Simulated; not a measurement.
# Relaxing CsY

Method: DFT PBE, scalar-relativistic, plane waves, PAW. Cutoff 420 eV, Γ-centred k mesh, Gaussian smearing, no spin polarisation in the final step.

The start puts CsY on the CuAu (L1_0) structure type (P4/mmm, No. 123), with Cs in place of Cu, Y in place of Au, at a guessed volume.

```
CELL_PARAMETERS angstrom
3.86263 0.00000 0.00000
0.00000 3.86263 0.00000
0.00000 0.00000 5.06281
ATOMIC_POSITIONS crystal
Cs 0.50000 0.50000 0.50000
Y 0.00000 0.00000 0.00000
```

Steps on the 14×14×12 mesh (2 atoms). 11 of 14 steps are shown, and the free energy counts from the last. Trial steps that were taken back and renewals of the plane-wave basis can be among the rows.

```
step  ΔF (meV/atom) V (Å³/atom) P (GPa)
   1          273.7        37.77     3.95
   2          195.8        41.05     2.49
   3          144.4        43.99     1.48
   5           77.5        47.38     0.51
   6           49.7        47.21     0.49
   7           32.2        48.41     0.12
   8           23.2        47.79     0.18
   9           22.7        48.42    -0.01
  10            8.1        48.42     0.32
  12            0.0        50.04     0.01
  14            0.0        50.07     0.00
```

A final relaxation ran on a 16×16×8 mesh. The relaxed crystal, P4/mmm (No. 123):

```
Cs Y
1.0
     3.69702    0.00000    0.00000
     0.00000    3.69702    0.00000
     0.00000    0.00000    7.32695
Cs Y
1 1
Cartesian
  1.8485 1.8485 3.6635
  0.0000 0.0000 0.0000
```

```yaml
Volume_per_atom: 50.07 Å³
Density: 3.68 g/cm³
Energy_over_the_elements: 0.81 eV/atom
Gap_on_the_16×16×8_mesh: 0 eV (a metal)
```

Energies over the elements count from the elements' standard structures at the same level, with no empirical corrections.

The final run used a 16×16×8 mesh on its 2-atom cell and 0.10 eV smearing. For metals, differences of a few meV/atom aren't resolved.

Symmetry constrained the relaxation, so the result can be a saddle point.

Cost: 3 runs of about 4.8 core-minutes in all, on Arm Neoverse V2 (shared hosts).